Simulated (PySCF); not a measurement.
Spin–spin coupling constants

Bonds (- single, = double, # triple, : aromatic): N1#C2 1.143 Å, C2-C3 1.442 Å, C3-C4 1.517 Å, C4-C5 1.498 Å, C5-C6 1.499 Å, C6-C4 1.498 Å. C3 carries H7, H8; C4 carries H9; C5 carries H10, H11; C6 carries H12, H13. H11, H12 are cis to C3 on the ring; H10, H13 are trans to C3 on the ring.

Couplings: B3LYP/pcJ-1 (spin–dipole term only in couplings to heteroatoms) in PySCF 2.14.0 with density-fitted response routines, geometry GFN2-xTB; gas phase, one conformer, non-relativistic. Couplings are averaged over pairs made equivalent by symmetry, fast rotation or ring inversion, so a value needn't be that of the named pair in this geometry, while other rotamers aren't included; one pair stands for each set, and the list holds a selection of those of at least 1.5 Hz over up to four bonds.

Isotopes: ¹³C, ¹H, ¹⁵N.

```tsv
pair	bonds	J (Hz)
N1, C2	1	-21.7
C2, C3	1	?
C3, C4	1	43.3
C3, H7	1	140.0
C4, C5	1	15.5
C4, H9	1	172.4
C5, C6	1	?
C5, H10	1	168.8
C5, H11	1	?
N1, C3	2	3.0
C2, H7	2	-9.7
C3, H9	2	?
C4, H7	2	?
C4, H11	2	-2.3
C5, H13	2	-2.1
H7, H8	2	?
H10, H11	2	-6.9
N1, H7	3	-1.5
C2, C5	3	3.5
C3, H10	3	3.4
C5, H7	3	?
H7, H9	3	?
H9, H10	3	8.9
H9, H11	3	5.1
H10, H13	3	10.4
H11, H12	3	10.7
```

**Question.** Estimate the withheld couplings, with signs.

**Answer.** 
- ¹J(C2,C3) = 67.2 Hz (bond length 1.442 Å)
- ¹J(C5,C6) = 15.2 Hz (bond length 1.499 Å)
- ¹J(C5,H11) = 165.9 Hz (bond length 1.080 Å, sp3 carbon)
- ²J(C3,H9) = 1.8 Hz (angle at C4 113°)
- ²J(C4,H7) = -6.1 Hz (angle at C3 110°)
- ²J(H7,H8) = -17.4 Hz (angle at C3 109°)
- ³J(C5,H7) = 5.5 Hz (mean over equivalent pairs that range from 2.6 to 8.5 Hz in this conformer)
- ³J(H7,H9) = 7.7 Hz (mean over equivalent pairs that range from 3.1 to 12.3 Hz in this conformer)

Time and hardware: the B3LYP/pcJ-1 indirect spin-spin coupling run behind this (13 atoms in its input) took 32 s on one thread (processor not recorded).
